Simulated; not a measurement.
## Relaxing Sc3Pb

Level of theory: DFT PBE, scalar-relativistic, plane waves, PAW. Cutoff 420 eV, Γ-centred k mesh, Gaussian smearing, no spin polarisation in the final step.

The start puts Sc3Pb on the BiF3 (D0_3) structure type (Fm-3m, No. 225), with Pb in place of Bi, Sc in place of F, at a guessed volume.

```xyz
4
Lattice="0.0000 3.7016 3.7016 3.7016 0.0000 3.7016 3.7016 3.7016 0.0000" Properties=species:S:1:pos:R:3 pbc="T T T"
Sc    3.7016    3.7016    3.7016
Sc    1.8508    1.8508    1.8508
Sc    5.5524    5.5524    5.5524
Pb    0.0000    0.0000    0.0000
```

Steps on the 12×12×12 mesh (4 atoms). 4 of 5 steps are shown, and the free energy counts from the last. Trial steps that were taken back and renewals of the plane-wave basis can be among the rows.

```csv
step,ΔF (meV/atom),V (Å³/atom),P (GPa)
1,20.1,25.36,-3.51
2,1.1,23.22,1.08
3,-0.2,23.69,-0.11
5,0.0,23.64,-0.01
```

A final relaxation ran on a 12×12×12 mesh. The relaxed crystal, Fm-3m (No. 225):

```cif
data_structure
_symmetry_space_group_name_H-M 'Fm-3m'
_symmetry_Int_Tables_number 225
_cell_length_a 7.2324
_cell_length_b 7.2324
_cell_length_c 7.2324
_cell_angle_alpha 90.000
_cell_angle_beta 90.000
_cell_angle_gamma 90.000
_cell_volume 378.31
loop_
_atom_site_label
_atom_site_type_symbol
_atom_site_symmetry_multiplicity
_atom_site_Wyckoff_symbol
_atom_site_fract_x
_atom_site_fract_y
_atom_site_fract_z
_atom_site_occupancy
Sc1 Sc 4 b 0.50000 0.00000 0.00000 1
Sc2 Sc 8 c 0.25000 0.75000 0.75000 1
Pb1 Pb 4 a 0.00000 0.00000 0.00000 1
```

For Sc3Pb, the volume per atom is 23.64 Å³, the density is 6.01 g/cm³ and the energy over the elements is -0.10 eV/atom. The gap on the 12×12×12 mesh is 0 eV (a metal).

Formation energies are uncorrected and refer to the elements' standard structures at the same level.

The final run used a 12×12×12 mesh on its 4-atom cell and 0.10 eV smearing. The k mesh leaves about 4 meV/atom of noise in metals. Spin–orbit coupling is left out.

A structure relaxed within its symmetry needn't be a true minimum.

Cost: 3 runs of about 0.83 core-minutes in all, on Intel Xeon Platinum 8581C (Emerald Rapids) (shared hosts).